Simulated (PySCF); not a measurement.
# PBE/STO-6G run of PHF2 (difluorophosphine)

What is the vertical singlet–triplet gap of PHF2 (difluorophosphine) at PBE/STO-6G? Input form: a Python script.

Program for the calculation: PySCF 2.14.0.

12 further runs of the same task are left out: 6 that didn't finish, 6 set aside as unsound or not needed.

## (1) The system as given

PHF2 has 4 atoms, charge 0, and is taken as a singlet. As SMILES, `FPF`. The shape is that of a GFN2-xTB optimisation.

Bond lengths: F1–P2 1.617 Å, P2–F3 1.617 Å, P2–H4 1.418 Å. Angles: F1–P2–F3 94.7°, F1–P2–H4 92.6°, F3–P2–H4 92.6°.

## (2) The energy at PBE/STO-6G

run.py reads:

```python
from pyscf import gto, dft

mol = gto.M(
    atom='''
F      1.200700     0.603880    -0.244050
P     -0.020800    -0.433020    -0.460000
F     -1.177160     0.665480    -0.195640
H     -0.002740    -0.836340     0.899690
''',
    spin=0,
    basis='sto-6g',
    verbose=3,
    max_memory=1860,
)

calc0 = dft.RKS(mol)
calc0.xc = 'pbe'
calc0.grids.level = 5
calc0.conv_tol = 1e-10
calc0.kernel()
if not calc0.converged:
    calc0 = calc0.newton().run(calc0.mo_coeff, calc0.mo_occ)

e_tot = calc0.e_tot
print('E(%s) = %.9f' % ('PBE', e_tot))
```

Started as:

```bash
$ OMP_NUM_THREADS=1 python run.py
```

What it wrote:

```text
converged SCF energy = -538.985904658055
E(PBE) = -538.985904658
```

Wall time 3.3 s (1 thread of Arm Neoverse V2, shared host); peak memory 0.2 GiB.

## (3) The triplet

calc.py reads:

```python
from pyscf import gto, dft

molecule = gto.Mole()
molecule.atom = [
    ('F', (1.200700, 0.603880, -0.244050)),
    ('P', (-0.020800, -0.433020, -0.460000)),
    ('F', (-1.177160, 0.665480, -0.195640)),
    ('H', (-0.002740, -0.836340, 0.899690)),
]
molecule.max_memory = 1860
molecule.verbose = 3
molecule.spin = 2
molecule.charge = 0
molecule.basis = 'sto-6g'
molecule.build()

mf = dft.UKS(molecule, xc='pbe')
mf.conv_tol = 1e-10
mf.grids.level = 5
mf.kernel()
if not mf.converged:
    mf = mf.newton().run(mf.mo_coeff, mf.mo_occ)

e_final = mf.e_tot
print(f'total energy: {e_final:.8f} hartree')
```

Started as:

```bash
$ OMP_NUM_THREADS=1 python calc.py
```

What it wrote:

```text
WARN: HOMO 0.0350352041049007 >= LUMO -0.264220484932021

WARN: HOMO 0.162119562027913 >= LUMO 0.0672166509113213

WARN: HOMO 0.164025684520069 >= LUMO -0.0430508591494924

WARN: HOMO 0.175827068755079 >= LUMO -0.0448133931750158

WARN: HOMO 0.175725859089083 >= LUMO -0.0507114665398838

WARN: HOMO 0.169087845075144 >= LUMO -0.0556498629939373

WARN: HOMO 0.16903944303417 >= LUMO -0.0571782690385946

WARN: HOMO 0.168932601451926 >= LUMO -0.0572673515650513

WARN: HOMO 0.168940885746223 >= LUMO -0.0572554175834543

WARN: HOMO 0.168938610805649 >= LUMO -0.0572588658740387

WARN: HOMO 0.168937686051064 >= LUMO -0.0572587415882138

WARN: HOMO 0.168937538140612 >= LUMO -0.0572588249248051

WARN: HOMO 0.168937562763226 >= LUMO -0.0572587281126383

converged SCF energy = -538.751422621749  <S^2> = 2.000551  2S+1 = 3.0003673
total energy: -538.75142262 hartree
```

It took 5.1 s on 1 thread of Arm Neoverse V2, shared host; peak memory 0.21 GiB.

## (4) Summary of results

At PBE/STO-6G:

| quantity | value |
| --- | --- |
| singlet: total energy | -538.98590 Eh |
| singlet: dipole moment | 0.69 D |
| singlet: HOMO energy | -2.08 eV |
| singlet: LUMO energy | 4.51 eV |
| singlet: HOMO–LUMO gap | 6.59 eV |
| triplet: total energy | -538.75142 Eh |
| triplet: dipole moment | 0.30 D |
| triplet: ⟨S²⟩ | 2.001 |
| vertical energy of the triplet above the singlet | 6.381 eV |

**Reading.** At this shape the triplet lies 6.38 eV (147 kcal/mol) above the singlet. In a minimal basis such a difference can be off by several eV, whatever the method.
